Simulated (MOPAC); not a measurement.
# RM1 (COSMO dmf, electric field (0, 1, 1.5) V/angstrom) run of C3H7FO (SMILES CC(F)CO)

What is the energy change on altering one bond length of C3H7FO at RM1 (COSMO dmf, electric field (0, 1, 1.5) V/angstrom)? 

The calculation is run with MOPAC 23.2.5.

### 1 The structure to begin with

C3H7FO: 12 atoms, total charge 0, spin state singlet. As SMILES, `CC(F)CO`. The shape is that of a GFN2-xTB optimisation. This is one conformer, not always the lowest.

Bond lengths: C1–C2 1.518 Å, C2–F3 1.391 Å, C2–C4 1.531 Å, C4–O5 1.403 Å, C1–H6 1.087 Å, C1–H7 1.088 Å, C1–H8 1.085 Å, C2–H9 1.097 Å, C4–H10 1.091 Å, C4–H11 1.100 Å, O5–H12 0.965 Å. Some angles: C1–C2–F3 108.9°, C1–C2–C4 113.1°, F3–C2–C4 107.3°, C2–C4–O5 112.2°, C1–C2–H9 111.6°, F3–C2–H9 105.3°, C4–C2–H9 110.1°, C2–C1–H6 109.9°, C2–C1–H7 110.0°, C2–C1–H8 109.8°.

### 2 Energy and gradient at RM1 (COSMO dmf, electric field (0, 1, 1.5) V/angstrom)

mol.xyz reads:

```xyz
12
RM1 gradient
C     -1.473590     0.378760    -0.241010
C      0.032840     0.328790    -0.419850
F      0.567980     1.570800    -0.093100
C      0.709700    -0.710020     0.477790
O      2.083000    -0.824190     0.215620
H     -1.892400     1.174890    -0.851360
H     -1.718890     0.572590     0.800770
H     -1.910950    -0.567960    -0.541540
H      0.310250     0.159890    -1.467720
H      0.278030    -1.693850     0.285620
H      0.531880    -0.439950     1.528950
H      2.482160     0.050240     0.305830
```

calc.mop reads:

```
RM1 EPS=37.2 BONDS DISP SINGLET FIELD=(0,1.0,1.5) GRADIENTS 1SCF AUX(PRECISION=6) T=10M THREADS=1
RM1 gradient

C    0.000000  1    0.000000  1    0.000000  1     0   0   0
C    1.517831  1    0.000000  1    0.000000  1     1   0   0
F    1.391305  1  108.946289  1    0.000000  1     2   1   0
C    1.530694  1  113.086249  1  119.265107  1     2   1   3
O    1.402755  1  112.243334  1  174.771572  1     4   2   1
H    1.087084  1  109.896520  1   57.012371  1     1   2   3
H    1.087680  1  110.032459  1  297.368484  1     1   2   3
H    1.085302  1  109.792346  1  177.084944  1     1   2   3
H    1.097048  1  111.628236  1  244.091192  1     2   1   3
H    1.091416  1  109.487884  1   56.951667  1     4   2   1
H    1.099770  1  108.805276  1  297.907310  1     4   2   1
H    0.965450  1  108.275295  1   55.662382  1     5   4   2
```

Command:

```
obabel mol.xyz -omopin -xk "RM1 EPS=37.2 BONDS DISP SINGLET FIELD=(0,1.0,1.5) GRADIENTS 1SCF AUX(PRECISION=6) T=10M THREADS=1" -O calc.mop
mopac calc.mop
```

calc.out:

```text
MOPAC v23.2.5
RM1 CALCULATION RESULTS
[...]
           Empirical Formula: C3 H7 O F  =    12 atoms
      MOLECULAR POINT GROUP   :   C1
[...]
     SCF FIELD WAS ACHIEVED
[...]
                              SUM =       -123.43610 KCAL/MOL = FINAL HEAT OF FORMATION
          VAN DER WAALS AREA      =        113.64 SQUARE ANGSTROMS
          TOTAL ENERGY            =      -1280.76437 EV
          ELECTRONIC ENERGY       =      -1467.40964 EV
          CORE-CORE REPULSION     =        186.64527 EV
          DIELECTRIC ENERGY       =         -0.35978 EV
          COSMO AREA              =        113.64 SQUARE ANGSTROMS
          COSMO VOLUME            =         99.68 CUBIC ANGSTROMS
          GRADIENT NORM           =         62.96417          =       18.17619 PER ATOM
          IONIZATION POTENTIAL    =         11.892929 EV
          HOMO LUMO ENERGIES (EV) =        -11.893  2.012
          NO. OF FILLED LEVELS    =         16
[...]
                             CARTESIAN COORDINATES
   1    C        0.000000000     0.000000000     0.000000000
   2    C        1.517831000     0.000000000     0.000000000
   3    F        1.969562204     1.315928768     0.000000000
   4    C        2.118041141    -0.688356042     1.228388321
   5    O        3.515674856    -0.782518577     1.154395044
   6    H       -0.369959078     0.556541995    -0.857404754
   7    H       -0.372587438     0.469767072     0.907493957
   8    H       -0.367496528    -1.019867493    -0.051932947
   9    H        1.922183927    -0.445595980    -0.917309788
  10    H        1.744646062    -1.712003782     1.290920750
  11    H        1.808811785    -0.138610529     2.129305148
  12    H        3.872419344     0.105052594     1.023840504
[...]
              NET ATOMIC CHARGES AND DIPOLE CONTRIBUTIONS
  ATOM NO.   TYPE          CHARGE      No. of ELECS.   s-Pop       p-Pop
    1          C          -0.210241        4.2102     1.16141     3.04883
    2          C           0.096353        3.9036     1.20245     2.70120
    3          F          -0.322335        7.3223     1.92533     5.39700
    4          C          -0.002079        4.0021     1.18108     2.82100
    5          O          -0.318551        6.3186     1.85532     4.46323
    6          H           0.144370        0.8556     0.85563
    7          H          -0.057687        1.0577     1.05769
    8          H           0.170917        0.8291     0.82908
    9          H           0.236384        0.7636     0.76362
   10          H           0.170974        0.8290     0.82903
   11          H          -0.090455        1.0905     1.09045
   12          H           0.182349        0.8177     0.81765
 DIPOLE           X         Y         Z       TOTAL
 POINT-CHG.    -1.981    -3.174    -2.677     4.601
 HYBRID        -0.011     1.042     0.430     1.127
 SUM           -1.992    -2.133    -2.247     3.683
[...]
 * JOB ENDED NORMALLY *
[...]
```

Run time: 0.04 s. Hardware: 1 thread of Arm Neoverse N1, shared host.

### 3 The distorted shape

mol.xyz reads:

```xyz
12

C     -1.812002     0.898137    -0.689806
C     -0.305572     0.848167    -0.868646
F      0.229568     2.090177    -0.541896
C      0.709700    -0.710020     0.477790
O      2.083000    -0.824190     0.215620
H     -2.230812     1.694267    -1.300156
H     -2.057302     1.091967     0.351974
H     -2.249362    -0.048583    -0.990336
H     -0.028162     0.679267    -1.916516
H      0.278030    -1.693850     0.285620
H      0.531880    -0.439950     1.528950
H      2.482160     0.050240     0.305830
```

mol.mop reads:

```
EPS=37.2 DISP BONDS 1SCF GRADIENTS FIELD=(0,1.0,1.5) RM1 THREADS=1 AUX(PRECISION=6)
mol.xyz

C    0.000000  1    0.000000  1    0.000000  1     0   0   0
C    1.517831  1    0.000000  1    0.000000  1     1   0   0
F    1.391305  1  108.946289  1    0.000000  1     2   1   0
C    2.296000  1  113.086252  1  119.265102  1     2   1   3
O    1.402755  1  112.243338  1  174.771572  1     4   2   1
H    1.087084  1  109.896520  1   57.012371  1     1   2   3
H    1.087680  1  110.032459  1  297.368484  1     1   2   3
H    1.085302  1  109.792346  1  177.084944  1     1   2   3
H    1.097048  1  111.628236  1  244.091192  1     2   1   3
H    1.091416  1  109.487879  1   56.951669  1     4   2   1
H    1.099770  1  108.805278  1  297.907314  1     4   2   1
H    0.965450  1  108.275295  1   55.662387  1     5   4   2
```

Command:

```
obabel mol.xyz -omopin -xk "EPS=37.2 DISP BONDS 1SCF GRADIENTS FIELD=(0,1.0,1.5) RM1 THREADS=1 AUX(PRECISION=6)" -O mol.mop
mopac mol.mop
```

mol.out, cut to the lines that bear on the results:

```text
MOPAC v23.2.5
RM1 CALCULATION RESULTS
[...]
           Empirical Formula: C3 H7 O F  =    12 atoms
      MOLECULAR POINT GROUP   :   C1
[...]
     SCF FIELD WAS ACHIEVED
[...]
                              SUM =        -56.89513 KCAL/MOL = FINAL HEAT OF FORMATION
          VAN DER WAALS AREA      =        123.51 SQUARE ANGSTROMS
          TOTAL ENERGY            =      -1277.87888 EV
          ELECTRONIC ENERGY       =      -1352.05477 EV
          CORE-CORE REPULSION     =         74.17589 EV
          DIELECTRIC ENERGY       =         -0.48059 EV
          COSMO AREA              =        123.51 SQUARE ANGSTROMS
          COSMO VOLUME            =        108.70 CUBIC ANGSTROMS
          GRADIENT NORM           =        148.95901          =       43.00076 PER ATOM
          IONIZATION POTENTIAL    =          9.921230 EV
          HOMO LUMO ENERGIES (EV) =         -9.921 -1.041
          NO. OF FILLED LEVELS    =         16
[...]
                             CARTESIAN COORDINATES
   1    C        0.000000000     0.000000000     0.000000000
[...]
              NET ATOMIC CHARGES AND DIPOLE CONTRIBUTIONS
  ATOM NO.   TYPE          CHARGE      No. of ELECS.   s-Pop       p-Pop
    1          C          -0.248931        4.2489     1.16895     3.07998
    2          C           0.255838        3.7442     1.30270     2.44146
    3          F          -0.302008        7.3020     1.92634     5.37567
    4          C          -0.141707        4.1417     1.27609     2.86561
    5          O          -0.317969        6.3180     1.85254     4.46543
    6          H           0.175271        0.8247     0.82473
    7          H          -0.039383        1.0394     1.03938
    8          H           0.185348        0.8147     0.81465
    9          H           0.249367        0.7506     0.75063
   10          H           0.135649        0.8644     0.86435
   11          H          -0.122678        1.1227     1.12268
   12          H           0.171203        0.8288     0.82880
 DIPOLE           X         Y         Z       TOTAL
 POINT-CHG.    -3.211    -1.799    -5.022     6.226
 HYBRID         0.095     0.845     0.855     1.206
 SUM           -3.116    -0.954    -4.167     5.290
[...]
 * JOB ENDED NORMALLY *
[...]
```

It took 0.04 s on 1 thread of Arm Neoverse N1, shared host.

### 4 Results

Level: RM1 (COSMO dmf, electric field (0, 1, 1.5) V/angstrom).

```
                                                         quantity            value
                                        first shape: total energy     -47.06722 Eh
                                       first shape: dipole moment           3.68 D
                                       first shape: HOMO–LUMO gap         13.91 eV
                                   first shape: heat of formation  -123.4 kcal/mol
                                    distorted shape: total energy     -46.96118 Eh
                                   distorted shape: dipole moment           5.29 D
                                   distorted shape: HOMO–LUMO gap          8.88 eV
                               distorted shape: heat of formation   -56.9 kcal/mol
energy change with the C2–C4 bond stretched from 1.531 to 2.296 Å         2.885 eV
```

One bond (distorted shape) is far stretched, which a spin-restricted single reference describes badly. With the C2–C4 bond stretched from 1.531 to 2.296 Å the energy rises by 2.89 eV (278 kJ/mol). The first shape isn't relaxed at this level, so the change isn't measured from a minimum. A restricted reference can't describe the breaking bond well at this length.
